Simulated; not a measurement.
Input file:

```yaml
crystal:
  periodic: [false, false, false]
  atoms:
    - {symbol: Al, position_ang: [0.000000, 0.000000, 1.150006]}
    - {symbol: Al, position_ang: [0.000000, 0.000000, -1.150006]}
    - {symbol: H, position_ang: [0.000000, 0.000000, 2.724549]}
    - {symbol: H, position_ang: [0.000000, 0.000000, -2.724549]}
basis:
  gaussian: {orbitals: cc-pVDZ}
total_charge: 1
magnetization: {spin_polarized: false, initial_magnetization: 3}
correlation: {active_space: {window: {electrons: 5, orbitals: 5}, states: [{multiplicity: 4, weights: [1, 1]}], root: 5}}
```

```sh
$ dft run in.yaml --threads 1 --pin off --events-out ev --progress --plain --max-ram 2393MiB
```

(1) One thing in this input was set wrong on purpose, beside settings that are merely unusual. What is the gravest fault, and what does the program do?

Answers

(1) Root beyond the states. How the run ends: refused.
```
Error: the active space averages no state 5, counted from zero
```

Time and hardware: the calculation behind this (4 atoms in its input) lasted 0.03 s of wall time on one thread of Arm Neoverse V1. The host was shared, and the program was a development build.
